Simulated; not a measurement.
A geometry relaxed with B3LYP-D3(BJ)/def2-TZVP run with an electronic-structure code, charge 0, multiplicity 1:

```xyz
10

C      2.2548    -0.1952    -0.5179
C      1.0887    -0.4050    -0.3266
C     -0.3320    -0.6271    -0.0898
C     -1.1276     0.6789     0.0368
H      3.2868    -0.0140    -0.6909
H     -0.4519    -1.2230     0.8197
H     -0.7389    -1.2304    -0.9067
H     -1.0432     1.2722    -0.8739
H     -0.7541     1.2796     0.8664
H     -2.1826     0.4641     0.2129
```

### Question
Write the SMILES and the bond lengths and angles.

### Answer
`C#CCC`
Bonds (Å): C1–C2 1.200, C1–H5 1.062, C2–C3 1.457, C3–C4 1.534, C3–H6 1.094, C3–H7 1.094, C4–H8 1.090, C4–H9 1.090, C4–H10 1.091. Bond angles (°): C2–C1–H5 179.7, C1–C2–C3 178.7, C2–C3–C4 112.9, C2–C3–H6 109.0, C2–C3–H7 109.0, C4–C3–H6 109.8, C4–C3–H7 109.8, H6–C3–H7 106.2, C3–C4–H8 110.7, C3–C4–H9 110.7, C3–C4–H10 110.3, H8–C4–H9 108.0, H8–C4–H10 108.5, H9–C4–H10 108.5.
